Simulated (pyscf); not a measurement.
This saddle point was located with ωB97X-D3(BJ)/def2-SVP in PySCF.

```xyz
11

F      1.4989    -0.5891    -0.4332
C      0.1579    -0.5632    -0.2094
F     -0.1982    -1.6817     0.4866
Si    -1.1998     1.1285     0.4524
O     -2.5425     0.2201     0.6448
O     -1.4108     2.0171    -0.8931
O     -0.1385     1.4685     1.5553
H     -0.3391    -0.6056    -1.1978
H     -2.5475    -0.4021     1.3825
H     -2.2199     1.8796    -1.3994
H      0.2576     0.4299     0.7670
```
Charge 0, spin multiplicity 1.

Surface: singlet, charge 0. Lowest wavenumbers (cm⁻¹): 1608i, 45, 89, 171, 202.

Q: Which two sides does it connect, and which bonds change?

A: HO–Si(OH)(OH)–CH(F)–F ⇌ F–CH₂–F + O=Si(OH)–OH, an elimination read from left to right: C–Si, H–O broken and C–H formed. At ωB97M-D3(BJ)/def2-TZVP it lies +69.4 kcal/mol from the left side and +34.5 kcal/mol from the right (each side as separated species at their lowest minima found). On the product side the descent ends in a complex (not fully relaxed), 7.3 kcal/mol under the separated species and 41.3 kcal/mol under the saddle at ωB97X-D3(BJ)/def2-TZVP. At the saddle there is also a short H–Si contact that neither side keeps. The same reactants have a lower exit, to cyclic CH₃FO₃Si (SMILES O[Si]1(O)OC1F) + HF (barrier +61.4 kcal/mol at ωB97M-D3(BJ)/def2-TZVP, against +69.4 kcal/mol here). One saddle was located; it need not be the lowest between these sides.
